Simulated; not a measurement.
Molecule: C5H11O, charge 0, multiplicity 2. It need not be the lowest isomer of its formula. 
Geometry from a B3LYP-D3(BJ)/def2-TZVP optimisation:
```
C
O 1 1.4538
C 2 1.3516 1 119.01
H 3 1.0792 2 113.42 1 177.27
H 3 1.0818 4 120.87 2 153.14
C 1 1.5231 2 103.72 3 177.54
H 6 1.0902 1 110.25 2 -59.52
H 6 1.0904 7 108.39 1 -120.89
H 6 1.0906 7 108.69 8 -117.94
C 1 1.5271 2 109.80 3 59.04
H 10 1.0898 1 111.37 2 -64.45
H 10 1.0904 11 108.28 1 -121.38
H 10 1.0910 11 108.27 12 -117.57
C 1 1.5280 2 110.06 3 -64.17
H 14 1.0899 1 111.96 2 67.22
H 14 1.0905 15 108.53 5 88.38
H 14 1.0908 15 107.67 16 117.27
```
Charge 0, spin multiplicity 2.


Quantity: enthalpy of formation at 298 K (from the atomisation energy, B3LYP-D3(BJ)/def2-TZVP harmonic zero-point and thermal terms from the program, and the atoms' enthalpies of formation in the G2/97 table; no spin-orbit terms, and no core term in the frozen-core levels), in eV. Valence correlation only, unless marked. UHF or UKS for open shells. No spin-orbit coupling. Non-relativistic. The coupled-cluster limit lacks core correlation, which all-electron functionals hold. Basis-set limits of correlation are two-point, X^-3; Hartree-Fock from the larger set. The bracket is a focal-point correction in the basis named.

```tsv
level	program	enthalpy of formation at 298 K (eV)	minus last row
BLYP-D3(BJ)/def2-TZVPD	unnamed code + dftd3	-0.77	0.24
B3LYP-D4/def2-TZVPD	unnamed code + dftd4	-1.05	-0.04
PBE0-D3(BJ)/def2-TZVPD	unnamed code + dftd3	-1.46	-0.45
r2SCANh-D4/def2-TZVPD	unnamed code + dftd4	-0.95	0.06
B2PLYP/def2-TZVPD	unnamed code	-0.11	0.90
RI-MP2/CBS(cc-pVTZ,cc-pVQZ)	unnamed code	-1.73	-0.72
CCSD/cc-pVTZ	unnamed code	1.43	2.44
CCSD(T)/cc-pVDZ	unnamed code	3.76	4.77
CCSD(T)/cc-pwCVTZ	unnamed code	0.51	1.52
RI-MP2/CBS(cc-pVTZ,cc-pVQZ)+[CCSD(T)-MP2]/cc-pVTZ	unnamed code	-1.01	0.00
```
